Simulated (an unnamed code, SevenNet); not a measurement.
For 1T (CdI2-type) ZrTe2, the machine-learned potential SevenNet-0 (trained on PBE and PBE+U data) gives:

lattice constant a: 3.979 Å
c axis length: 6.668 Å

Question: What does HSE06 (plane waves, PAW; the unnamed code) give for the same quantities?

Answer: 
- lattice constant a: 3.986 Å (rises by 0.2 %)
- lattice parameter c: 7.064 Å (grows by 5.9 %)

Changes are worked out from the printed values.

Unless a cell is named, each level is at its own relaxed cell (SevenNet-0 30.48, HSE06 32.41 Å³/atom).

Caveats: the cell comes from a level without a dispersion term, which matters for the spacing of layers, chains or molecules (HSE06); the relaxation could not lower the start's symmetry, so the cell can be a saddle point above a distorted one (SevenNet-0, HSE06). The unnamed code's density-functional and Hartree–Fock values are scalar-relativistic unless marked +SOC, with PAW data made under PBE.
